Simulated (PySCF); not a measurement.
A series of derivatives of Nc1ccccc1

Parent skeleton `[NH2:1][c:2]1[cH:3][cH:4][cH:5][cH:6][cH:7]1`; one hydrogen on atom 3 is replaced by X. Hydrogens on one atom are averaged.

PySCF 2.14 calculation with GFN2-xTB geometry and σ from GIAO-PBE0/pcSseg-1; relativity neglected, in vacuum, one computed conformer, equivalent nuclei averaged.

δ = σ(ref) − σ, references computed at the same level: NH3 for 15N; 13C and 1H vs TMS.

Parent (X = H): N1 76.5, C2 152.2, C3 116.6, C4 135.1, C5 121.7, C6 135.1, C7 116.6, H(C4) 7.41, H(C5) 6.85 ppm. Effects are Δδ = δ(X) − δ(H), positive for deshielding.

(1) Give Δδ (ppm) for X = SOCH3, NH2, propynyl, Cl.

(2) Which position responds most, and to which substituents?

Results:

(1) 
```csv
X,SMILES,N1,C2,C3,C4,C5,C6,C7,H(C4),H(C5)
SOCH3,C[S@](=O)c1ccccc1N,+1.6,+2.5,+13.7,-4.2,-1.7,+2.1,+4.4,-0.42,-0.06
NH2,Nc1ccccc1N,-7.7,-13.3,+22.3,-15.6,+2.8,-10.6,+2.9,-0.57,+0.09
propynyl,CC#Cc1ccccc1N,+3.2,+2.0,-6.7,+5.0,-0.3,-0.5,-0.4,+0.16,-0.05
Cl,Nc1ccccc1Cl,-0.6,-3.9,+9.9,+0.6,+0.4,-1.7,+0.9,+0.11,-0.01
```

(2) C3: from -6.7 ppm with propynyl to +22.3 ppm with NH2.

Experimental scales use liquid or dissolved standards, which lie at an offset from isolated NH3 (liquid NH3: subtract about 20 ppm).

Cost: 5 timed runs behind this (PBE0/pcSseg-1 NMR shielding; inputs of 14 to 19 atoms) needed 11 to 51 s of wall time each (median 28 s), on one thread of Arm Neoverse V1 (where recorded). Some hosts were shared, so the times are rough.
